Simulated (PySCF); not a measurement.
# One shape, several levels: AlH3 (SMILES [H][Al]([H])[H])

Aim: a comparison of 6 runs (PBE/6-31G, MP2/6-31G, UMP2/6-31G, BCCD(T)/6-31G, NEVPT2(6,7)/6-31G, UCCSD(T)/6-31G) of AlH3. Input form: a Python script.

Program for the calculation: PySCF 2.14.0.

2 further runs of the same task are left out: 2 set aside as unsound or not needed.

**1. The molecule**

AlH3: 4 atoms, total charge 0, spin state singlet. As SMILES, `[H][Al]([H])[H]`. The Al1–H2 distance was set to 1.864 Å, away from the relaxed value.

Bond lengths: Al1–H3 1.553 Å, Al1–H4 1.553 Å. Angles: H3–Al1–H4 120.0°.

**2. A single-point energy at PBE/6-31G (run 1)**

The input, input.py:

```python
from pyscf import gto, dft

mol = gto.M(
    atom='Al -0.310508 0.006079 -0.002898; H 1.552650 -0.030520 0.014610; H -1.060308 1.365939 -0.022038; H -1.113328 -1.323201 0.001562',
    verbose=3,
    max_memory=1860,
    basis='6-31g',
)

mf = dft.RKS(mol, xc='pbe')
mf.grids.level = 5
mf.conv_tol = 1e-10
mf.kernel()
if not mf.converged:
    mf = mf.newton().run(mf.mo_coeff, mf.mo_occ)

etot = mf.e_tot
print('E(%s) = %.9f' % ('PBE', etot))
```

Command:

```sh
$ OMP_NUM_THREADS=1 python input.py
```

What it wrote:

```text
converged SCF energy = -243.995925348044
E(PBE) = -243.995925348
```

Run time: 0.92 s. Hardware: 1 thread of AMD EPYC 9R45 (Zen 5), shared host; peak memory 0.18 GiB.

**3. The energy at MP2/6-31G (run 2)**

The input, start.xyz:

```xyz
4
AlH3
Al    -0.310508     0.006079    -0.002898
H      1.552650    -0.030520     0.014610
H     -1.060308     1.365939    -0.022038
H     -1.113328    -1.323201     0.001562
```

The input, run.py:

```python
from pyscf import gto, scf, mp

mol = gto.M(
    atom='start.xyz',
    spin=0,
    verbose=4,
    basis='6-31g',
    max_memory=1860,
)

calc0 = scf.RHF(mol)
calc0.conv_tol = 1e-10
calc0.kernel()
if not calc0.converged:
    calc0 = calc0.newton().run(calc0.mo_coeff, calc0.mo_occ)

pt = mp.MP2(calc0, frozen=5).run()
e_tot = pt.e_tot
print(f'total energy: {e_tot:.8f} hartree')
```

Command:

```sh
$ OMP_NUM_THREADS=1 python run.py
```

What it wrote:

```text
PySCF version 2.14.0

[INPUT] num. atoms = 4
[INPUT] num. electrons = 16
[INPUT] charge = 0
[INPUT] spin (= nelec alpha-beta = 2S) = 0
[INPUT] symmetry False subgroup None
[INPUT] Mole.unit = angstrom
[INPUT] Symbol           X                Y                Z      unit          X                Y                Z       unit  Magmom
[INPUT]  1 Al    -0.310508000000   0.006079000000  -0.002898000000 AA   -0.586775079486   0.011487645111  -0.005476426309 Bohr   0.0
[INPUT]  2 H      1.552650000000  -0.030520000000   0.014610000000 AA    2.934083267306  -0.057674441322   0.027608898680 Bohr   0.0
[INPUT]  3 H     -1.060308000000   1.365939000000  -0.022038000000 AA   -2.003691727685   2.581250612862  -0.041645784333 Bohr   0.0
[INPUT]  4 H     -1.113328000000  -1.323201000000   0.001562000000 AA   -2.103885006810  -2.500487497751   0.002951752207 Bohr   0.0

nuclear repulsion = 13.1050010826392
number of shells = 13
number of NR pGTOs = 58
number of NR cGTOs = 19
basis = 6-31g
ecp = {}

******** <class 'pyscf.scf.hf.RHF'> ********
method = RHF
initial guess = minao
damping factor = 0
level_shift factor = 0
DIIS = <class 'pyscf.scf.diis.CDIIS'>
diis_start_cycle = 1
diis_space = 8
diis_damp = 0
SCF conv_tol = 1e-10
SCF conv_tol_grad = None
SCF max_cycles = 50
direct_scf = True
direct_scf_tol = 1e-13
Set gradient conv threshold to 1e-05
Initial guess from minao.
init E= -243.157987033187
  HOMO = -0.300539125243454  LUMO = -0.00597615836883469  gap/eV = 8.01547
cycle= 1 E= -243.561623183124  delta_E= -0.404  |g|= 0.133  |ddm|= 1.35
  HOMO = -0.40280062992835  LUMO = 0.0141817185880087  gap/eV = 11.34667
cycle= 2 E= -243.573441376482  delta_E= -0.0118  |g|= 0.0313  |ddm|= 0.272
  HOMO = -0.402113035735482  LUMO = 0.0254395532581115  gap/eV = 11.63430
cycle= 3 E= -243.57426798268  delta_E= -0.000827  |g|= 0.00431  |ddm|= 0.0841
  HOMO = -0.401946960571882  LUMO = 0.0245200112722319  gap/eV = 11.60476
cycle= 4 E= -243.57428458355  delta_E= -1.66e-05  |g|= 0.00034  |ddm|= 0.0132
  HOMO = -0.402015733013453  LUMO = 0.0244141860596752  gap/eV = 11.60375
cycle= 5 E= -243.574284680407  delta_E= -9.69e-08  |g|= 5.15e-05  |ddm|= 0.00117
  HOMO = -0.40202984662267  LUMO = 0.024411359630949  gap/eV = 11.60406
cycle= 6 E= -243.57428468323  delta_E= -2.82e-09  |g|= 3.62e-06  |ddm|= 0.000257
  HOMO = -0.402028979303808  LUMO = 0.0244118673937181  gap/eV = 11.60405
cycle= 7 E= -243.574284683241  delta_E= -1.1e-11  |g|= 2.36e-07  |ddm|= 1.56e-05
  HOMO = -0.40202901139016  LUMO = 0.024411919261103  gap/eV = 11.60405
Extra cycle  E= -243.574284683241  delta_E= 1.71e-13  |g|= 5.38e-08  |ddm|= 6.55e-07
converged SCF energy = -243.574284683241

******** <class 'pyscf.mp.mp2.RMP2'> ********
nocc = 3, nmo = 14
frozen orbitals 5
E(RMP2) = -243.617434404844  E_corr = -0.0431497216028599
E(SCS-RMP2) = -243.62470983487  E_corr = -0.0504251516287013
E_corr(same-spin) = -0.0015629011093045
E_corr(oppo-spin) = -0.0415868204935554
total energy: -243.61743440 hartree
```

It took 0.36 s on 1 thread of AMD EPYC 9R45 (Zen 5), shared host; peak memory 0.12 GiB.

Runs 3 to 5 aren't shown in full; the table further down has their settings and results.

**4. A single-point energy at UCCSD(T)/6-31G (run 6)**

The input, run.py:

```python
from pyscf import gto, scf, cc

mol = gto.Mole()
mol.atom = '''
Al  -0.310508   0.006079  -0.002898
H    1.552650  -0.030520   0.014610
H   -1.060308   1.365939  -0.022038
H   -1.113328  -1.323201   0.001562
'''
mol.charge = 0
mol.spin = 0
mol.verbose = 3
mol.basis = '6-31g'
mol.max_memory = 1860
mol.build()

mf = scf.UHF(mol)
mf.conv_tol = 1e-10
mf.kernel()
if not mf.converged:
    mf = mf.newton().run(mf.mo_coeff, mf.mo_occ)
for _ in range(3):
    mo, _, stable, _ = mf.stability(return_status=True)
    if stable:
        break
    mf.kernel(mf.make_rdm1(mo, mf.mo_occ))

mycc = cc.CCSD(mf, frozen=5)
mycc.kernel()
e_t = mycc.ccsd_t()
etot = mycc.e_tot + e_t
print('E(%s) = %.9f' % ('CCSD(T)', etot))
```

Command:

```sh
$ OMP_NUM_THREADS=1 python run.py
```

What it wrote:

```text
converged SCF energy = -243.574284683241  <S^2> = -8.8817842e-15  2S+1 = 1
<class 'pyscf.scf.uhf.UHF'> wavefunction is stable in the internal stability analysis
E(UCCSD) = -243.6363414977035  E_corr = -0.06205681446236548
UCCSD(T) correction = -0.000701902771453029
E(CCSD(T)) = -243.637043400
```

It took 0.44 s on 1 thread of AMD EPYC 9R45 (Zen 5), shared host; peak memory 0.12 GiB.

**5. All runs side by side**

| run | level | integration grid | frozen core orbitals | energy (Eh) | dipole moment (D) of the reference | HOMO energy (eV) | LUMO energy (eV) | wall time |
| --- | --- | --- | --- | --- | --- | --- | --- | --- |
| 1 | PBE/6-31G | 5 | – | -243.995925 | 0.60 | -6.97 | -2.71 | 0.92 s |
| 2 | MP2/6-31G | – | 5 | -243.617434 | 0.72 | -10.94 | 0.66 | 0.36 s |
| 3 | UMP2/6-31G | – | 5 | -243.617434 | 0.72 | -10.94 | 0.66 | 0.38 s |
| 4 | BCCD(T)/6-31G | – | 5 | -243.637052 | – | – | – | 0.46 s |
| 5 | NEVPT2(6,7)/6-31G | – | – | -243.636362 | 0.72 | -10.94 | 0.66 | 0.62 s |
| 6 | UCCSD(T)/6-31G | – | 5 | -243.637043 | 0.72 | -10.94 | 0.66 | 0.44 s |

**6. Outcome**

| quantity | value |
| --- | --- |
| run 6: total energy | -243.63704 Eh |
| run 6: dipole moment (Hartree–Fock density) | 0.72 D |
| run 6: HOMO energy (Hartree–Fock orbitals) | -10.94 eV |
| run 6: LUMO energy (Hartree–Fock orbitals) | 0.66 eV |
| run 6: HOMO–LUMO gap (Hartree–Fock orbitals) | 11.60 eV |
| run 6: correlation energy (5 core orbitals frozen) | -62.8 mEh |
| run 6: (T) correction | -0.70 mEh |
| run 6: T1 diagnostic | 0.011 |

All runs together took 3.2 s, the longest 0.92 s.
